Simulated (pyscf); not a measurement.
# Four-centre exchange: `[CH3][CH2][N]([CH2][CH3])[Ti]([NH2])([NH2])[NH2]` + `[NH3]` → `[NH2][Ti]([NH2])([NH2])[NH2]` + `[CH3][CH2][NH][CH2][CH3]`

Gas phase, singlet surface, charge 0. Bonds broken: Ti1–N2, N26–H27. Bonds formed: Ti1–N26, N2–H27. Single points on ωB97X-D3(BJ)/def2-SVP structures (PySCF, gas phase).

Transition state (Å):

```xyz
29

Ti     0.8148     0.8740    -0.4534
N     -0.6635    -0.1015     0.7654
C     -1.3123     0.8555     1.6561
C     -2.7560     0.4998     2.0184
C     -0.3353    -1.3794     1.3753
C      0.1194    -2.4001     0.3365
N      1.8404     0.9644     1.1303
N      0.5037     2.6972    -0.8316
N      2.0232    -0.0375    -1.5858
H     -0.7141     0.9827     2.5808
H     -1.3007     1.8374     1.1530
H     -2.8219    -0.4499     2.5718
H     -3.3692     0.4039     1.1077
H     -3.2016     1.2838     2.6518
H      0.4612    -1.2493     2.1377
H     -1.2096    -1.7874     1.9169
H      0.4148    -3.3440     0.8207
H     -0.6941    -2.6215    -0.3736
H      0.9761    -2.0210    -0.2433
H      2.7661     1.3926     1.1133
H      1.6378     0.6269     2.0667
H      0.2426     3.0584    -1.7455
H      0.7950     3.4551    -0.2207
H      1.9231    -0.1165    -2.5944
H      2.9197    -0.4094    -1.2856
N     -0.8830     0.2603    -1.6588
H     -1.1247    -0.1052    -0.4381
H     -0.7762    -0.4952    -2.3337
H     -1.5047     0.9670    -2.0480
```

One imaginary mode, 1322i cm⁻¹; descent along it reached the two sides named, in the forms told below.

```tsv
bond	change	reactant side (Å)	saddle	product side
Ti1–N2	breaks	1.907	2.150	2.285
N26–H27	breaks	1.019	1.297	2.312
Ti1–N26	forms	2.355	2.171	1.963
N2–H27	forms	2.9	1.289	1.021
```

Electronic energies relative to the separated reactants (eV):

| level | barrier | reaction energy | reverse barrier |
|---|---|---|---|
| ωB97X-D3(BJ)/def2-TZVP | 0.36 | +0.17 | 0.19 |
| PBE/def2-TZVP | 0.47 | +0.04 | 0.43 |
| r²SCAN/def2-TZVP | 0.39 | +0.11 | 0.28 |
| B3LYP-D3(BJ)/def2-TZVP | 0.41 | +0.16 | 0.25 |
| PBE0-D3(BJ)/def2-TZVP | 0.34 | +0.14 | 0.20 |
| M06-2X/def2-TZVP | 0.30 | +0.09 | 0.22 |
| ωB97M-D3(BJ)/def2-TZVP | 0.40 | +0.09 | 0.32 |
| HF/def2-TZVP | 1.00 | -0.29 | 1.29 |

With ωB97M-D3(BJ)/def2-TZVP energies and thermal terms (ideal gas, 1 atm, RRHO with modes under 100 cm⁻¹ raised to 100, one conformer, R ln 2 for rigid chiral ones), in eV:

```
T (K)   ΔH‡   ΔG‡     ΔH     ΔG
-----  ----  ----  -----  -----
298    0.33  0.84  +0.07  -0.05
600    0.35  1.35  +0.07  -0.17
900    0.38  1.84  +0.08  -0.28
1200   0.42  2.32  +0.08  -0.40
```

On the reactant side the descent ends in an adduct with a N–Ti contact, 0.44 eV under the separated species and 0.80 eV under the saddle at ωB97X-D3(BJ)/def2-TZVP. On the product side the descent ends in an adduct with a N–Ti contact, 0.40 eV under the separated species and 0.59 eV under the saddle at ωB97X-D3(BJ)/def2-TZVP. What is counted as formed (N–Ti) is already present as a longer contact in the reactant adduct; forming that adduct is a step of its own. What is counted as broken (N–Ti) persists as a longer contact in the product adduct; parting that adduct is a step of its own. H₃C–CH₂–NH–CH₂–CH₃ lies 0.29 eV over its isomer H₃C–CH(CH₃)–CH₂–NH₂, and others may lie lower still (electronic energy, ωB97M-D3(BJ)). This is the saddle that the search found; another between the same sides may lie lower.
